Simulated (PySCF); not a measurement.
**doublet NH3S+ at 6 levels**

Aim: a comparison of 6 runs (U-r2SCAN/def2-TZVPP, U-revPBE/def2-TZVPP, U-wB97M-V/def2-TZVPP, UM06-2X/def2-TZVPP, UM06-L/def2-TZVPP, UCCSD(T)/def2-TZVPP) of doublet NH3S+. Input form: a Python script.

Program for the calculation: PySCF 2.14.0.

2 further runs of the same task are left out: 2 set aside as unsound or not needed.

## (1) The structure to begin with

NH3S+ has 5 atoms, charge +1, and is taken as a doublet. As SMILES of the parent species, `NS`. Geometry: relaxed at GFN2-xTB. This is one conformer, not always the lowest. That shape belongs to the parent species and isn't relaxed for this state.

Bond lengths: N1–S2 1.719 Å, N1–H3 1.015 Å, N1–H4 1.015 Å, S2–H5 1.338 Å. Angles: N1–S2–H5 95.5°, S2–N1–H3 109.8°, S2–N1–H4 109.7°, H3–N1–H4 108.9°.

## (2) The energy at U-r2SCAN/def2-TZVPP (run 1)

Contents of input.py:

```python
from pyscf import gto, dft

mol = gto.Mole()
mol.atom = '''
N     -0.307572    -0.958847    -0.437850
S      0.317984     1.803498     1.153357
H      0.028421    -2.457948     0.709460
H     -2.146710    -0.991577    -0.981165
H      2.107876     2.604874    -0.443821
'''
mol.spin = 1
mol.unit = 'bohr'
mol.max_memory = 1860
mol.verbose = 3
mol.charge = 1
mol.basis = 'def2-tzvpp'
mol.build()

ks = dft.UKS(mol)
ks.xc = 'r2scan'
ks.conv_tol = 1e-10
ks.grids.level = 5
ks.kernel()
if not ks.converged:
    ks = ks.newton().run(ks.mo_coeff, ks.mo_occ)

etot = ks.e_tot
print('Final energy', etot)
```

The run is started by

```console
OMP_NUM_THREADS=1 python input.py
```

Standard output:

```text
WARN: HOMO -0.271720033040533 >= LUMO -0.271720033040531

converged SCF energy = -454.352365892013  <S^2> = 0.75846781  2S+1 = 2.00845
Final energy -454.3523658920129
```

It took 86 s on 1 thread of Arm Neoverse V1, shared host; peak memory 0.7 GiB.

## (3) A single-point energy at U-revPBE/def2-TZVPP (run 2)

Contents of calc.py:

```python
from pyscf import gto, dft

molecule = gto.M(
    atom='''
N     -0.307572    -0.958847    -0.437850
S      0.317984     1.803498     1.153357
H      0.028421    -2.457948     0.709460
H     -2.146710    -0.991577    -0.981165
H      2.107876     2.604874    -0.443821
''',
    unit='bohr',
    basis='def2-tzvpp',
    spin=1,
    verbose=3,
    charge=1,
    max_memory=1860,
)

mf = dft.UKS(molecule, xc='revpbe')
mf.conv_tol = 1e-10
mf.grids.level = 5
mf.kernel()
if not mf.converged:
    mf = mf.newton().run(mf.mo_coeff, mf.mo_occ)

etot = mf.e_tot
print('E(%s) = %.9f' % ('REVPBE', etot))
```

The run is started by

```console
OMP_NUM_THREADS=1 python calc.py
```

Standard output:

```text
WARN: HOMO -0.485995631167004 >= LUMO -0.485628637625503

SCF not converged.
SCF energy = -454.328402940262 after 50 cycles  <S^2> = 0.75393006  2S+1 = 2.0039262
converged SCF energy = -454.328402942375  <S^2> = 0.75393034  2S+1 = 2.0039265
E(REVPBE) = -454.328402942
```

Run time: 51 s. Hardware: 1 thread of Arm Neoverse V1, shared host; peak memory 0.81 GiB.

## (4) The energy at U-wB97M-V/def2-TZVPP (run 3)

Contents of input.py:

```python
from pyscf import gto, dft

mol = gto.M(
    atom='''
N     -0.307572    -0.958847    -0.437850
S      0.317984     1.803498     1.153357
H      0.028421    -2.457948     0.709460
H     -2.146710    -0.991577    -0.981165
H      2.107876     2.604874    -0.443821
''',
    verbose=3,
    charge=1,
    unit='bohr',
    spin=1,
    max_memory=1860,
    basis='def2-tzvpp',
)

mf = dft.UKS(mol, xc='wb97m-v')
mf.conv_tol = 1e-10
mf.nlcgrids.level = 1
mf.grids.level = 5
mf.kernel()
if not mf.converged:
    mf = mf.newton().run(mf.mo_coeff, mf.mo_occ)

e_tot = mf.e_tot
print(f'total energy: {e_tot:.8f} hartree')
```

The run is started by

```console
OMP_NUM_THREADS=1 python input.py
```

Standard output:

```text
WARN: HOMO -0.286802629054804 >= LUMO -0.286802629054803

converged SCF energy = -454.358906386168  <S^2> = 0.75308379  2S+1 = 2.0030814
total energy: -454.35890639 hartree
```

Wall time 2.3 min (1 thread of Arm Neoverse V1, shared host); peak memory 0.71 GiB.

Runs 4 to 5 aren't shown in full; the table further down has their settings and results.

## (5) The energy at UCCSD(T)/def2-TZVPP (run 6)

Contents of geometry.xyz:

```xyz
5
H3NS
N     -0.162760    -0.507400    -0.231700
S      0.168270     0.954370     0.610330
H      0.015040    -1.300690     0.375430
H     -1.135990    -0.524720    -0.519210
H      1.115440     1.378440    -0.234860
```

Contents of calc.py:

```python
from pyscf import gto, scf, cc

system = gto.M(
    atom='geometry.xyz',
    basis='def2-tzvpp',
    max_memory=1860,
    charge=1,
    verbose=4,
    spin=1,
)

mf = scf.UHF(system)
mf.conv_tol = 1e-10
mf.kernel()
if not mf.converged:
    mf = mf.newton().run(mf.mo_coeff, mf.mo_occ)

mycc = cc.CCSD(mf, frozen=6)
mycc.kernel()
e_t = mycc.ccsd_t()
e_final = mycc.e_tot + e_t
print('Final energy', e_final)
```

The run is started by

```console
OMP_NUM_THREADS=1 python calc.py
```

Standard output:

```text
PySCF version 2.14.0

[... 105 lines left out ...]
converged SCF energy = -453.426501077232  <S^2> = 0.76771382  2S+1 = 2.0176361
[... 12 lines left out ...]
Init t2, MP2 energy = -0.357580556143611
[... 19 lines left out ...]
UCCSD converged
[... 2 lines left out ...]
Final energy -453.82998025066706
```

Run time: 4.4 min. Hardware: 1 thread of Arm Neoverse V1, shared host; peak memory 6.4 GiB.

## (6) All runs side by side

| run | level | nlc grid | integration grid | energy (Eh) | HOMO energy (eV) | LUMO energy (eV) | ⟨S²⟩ | wall time |
| --- | --- | --- | --- | --- | --- | --- | --- | --- |
| 1 | U-r2SCAN/def2-TZVPP | – | 5 | -454.352366 | -13.66 | -12.92 | 0.758 | 86 s |
| 2 | U-revPBE/def2-TZVPP | – | 5 | -454.328403 | -13.45 | -13.31 | 0.754 | 51 s |
| 3 | U-wB97M-V/def2-TZVPP | 1 | 5 | -454.358906 | -17.18 | -10.14 | 0.753 | 2.3 min |
| 4 | UM06-2X/def2-TZVPP | – | 5 | -454.359512 | -16.27 | -11.16 | 0.755 | 92 s |
| 5 | UM06-L/def2-TZVPP | – | 5 | -454.396618 | -13.57 | -13.16 | 0.756 | 85 s |
| 6 | UCCSD(T)/def2-TZVPP | – | – | -453.829980 | -18.45 | -7.35 | 0.768 | 4.4 min |

## (7) Summary of results

| quantity | value |
| --- | --- |
| run 6: total energy | -453.82998 Eh |
| run 6: HOMO energy (Hartree–Fock orbitals) (highest over α and β) | -18.45 eV |
| run 6: LUMO energy (Hartree–Fock orbitals) (lowest over α and β) | -7.35 eV |
| run 6: correlation energy (6 core orbitals frozen) | -403.5 mEh |
| run 6: (T) correction | -15.40 mEh |
| run 6: ⟨S²⟩ of the reference determinant | 0.768 |
| run 6: T1 diagnostic | 0.015 |

What this shows: Totals of different functionals can't be ranked against each other. All runs together took 12 min, the longest 4.4 min.
